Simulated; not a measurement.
`CCC1=CS1` → `CC1=CS1` + `[CH2]` (triplet)  (formal loss of a carbene)

Calculated with an electronic-structure code (gas phase, PBE0-D4/def2-TZVP geometries, no zero-point term in ΔE). CCSD(T)/CBS is the MP2 limit (def2-TZVPP, def2-QZVPP) plus CCSD(T) − MP2 in def2-TZVPP, frozen cores. This one scheme is used for every species. Triplets are unrestricted, without spin–orbit coupling. Each species was taken in one conformer, which may not be the lowest.

```
          species  MP2/CBS(def2) energy (Eh)
       `CCC1=CS1`                 -553.42462
        `CC1=CS1`                 -514.18063
`[CH2]` (triplet)                  -39.07245
```

(1) Work out ΔE.

Largest T1 diagnostic among the species: 0.011.

Answers

(1) ΔE = (-514.18063) + (-39.07245) − (-553.42462) = 0.17154 Eh = +107.6 kcal/mol. CCSD(T)/CBS gives +104.4 kcal/mol.

The D4 term adds +2.4 kcal/mol with B3LYP and +1.3 kcal/mol with PBE0; it sums over pairs of atoms, weighted by their polarisabilities, and B3LYP, whose exchange is more repulsive, gets the larger term. In def2-TZVPP, CCSD(T) changes the Hartree–Fock value by +32.5 kcal/mol (the triples alone add +2.7 kcal/mol) and MP2 changes it by +35.8 kcal/mol.

B3LYP here is the variant with VWN-RPA as its local correlation; programs differ in this.

Wall times of runs on species here (3 to 11 atoms): PBE0-D4/def2-TZVPP single point (3 runs), 0.5 to 2.1 s each; CCSD(T)/def2-TZVPP single point (3 runs), 1 s to 1.8 min each. They ran on 2 to 4 threads of AMD EPYC 7R13 or Arm Neoverse V2. The hosts were shared with other jobs. The program was a development build.
